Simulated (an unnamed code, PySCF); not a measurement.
Process, species as SMILES: C=CC#N + 2 C (CH4) → C#N (CHN) + C=C (C2H4) [ethene] + CC (C2H6) [ethane]
Geometries: B3LYP-D3(BJ)/def2-TZVP minima from the unnamed code. Unstable Hartree-Fock reference: C=CC#N.
Geometry of the first species:
SMILES: C=CC#N
```xyz
7

C     -0.1624    -1.6316     0.0047
C      0.5687    -0.5193    -0.0022
C     -0.0050     0.7858    -0.0018
H     -1.2435    -1.6002     0.0112
H      0.3125    -2.6029     0.0041
H      1.6516    -0.5573    -0.0087
N     -0.4469     1.8501    -0.0016
```
Charge 0, spin multiplicity 1.

Quantity: bond separation energy (enthalpy at 298 K, with B3LYP-D3(BJ) rigid-rotor harmonic-oscillator terms from PySCF), in kcal/mol. Correlated levels leave the core frozen unless marked. Spin-orbit coupling is left out. No relativistic terms. CBS(X,Y): correlation extrapolated as X^-3; Hartree-Fock from the larger set. The bracket is a focal-point correction in the basis named.

From measured enthalpies of formation at 298 K: 15.9 kcal/mol (C=CC#N 43.2, G2/97 table; C#N (CHN) 30.9, ATcT 1.112; C (CH4) -17.8, ATcT 1.112; C=C (C2H4) 12.6, ATcT 1.112; CC (C2H6) -20.0, ATcT 1.112). It holds spin-orbit effects, which the calculations lack, and core correlation, which the frozen-core levels lack. This is an older compilation, not checked against later work.

| level | program | bond separation energy (kcal/mol) | error against measurement |
|---|---|---|---|
| HF/aug-cc-pVDZ | unnamed code | 12.4 | -3.5 |
| HF/cc-pVTZ | unnamed code | 13.4 | -2.5 |
| HF/def2-TZVPD | PySCF | 13.2 | -2.7 |
| PBE0-D4/def2-TZVP | unnamed code + dftd4 | 16.4 | 0.5 |
| PBE0/def2-QZVPP | unnamed code | 16.2 | 0.3 |
| CAM-B3LYP-D4/def2-TZVPD | unnamed code + dftd4 | 15.4 | -0.5 |
| wB97X-V/def2-TZVPD | unnamed code | 14.3 | -1.6 |
| SCS-MP2/6-31G | unnamed code | 14.9 | -1.0 |
| SCS-MP2/6-31G* | unnamed code | 15.2 | -0.7 |
| RI-MP2/CBS(cc-pVTZ,cc-pVQZ)+[CCSD(T)-MP2]/cc-pVTZ | unnamed code | 13.9 | -2.0 |
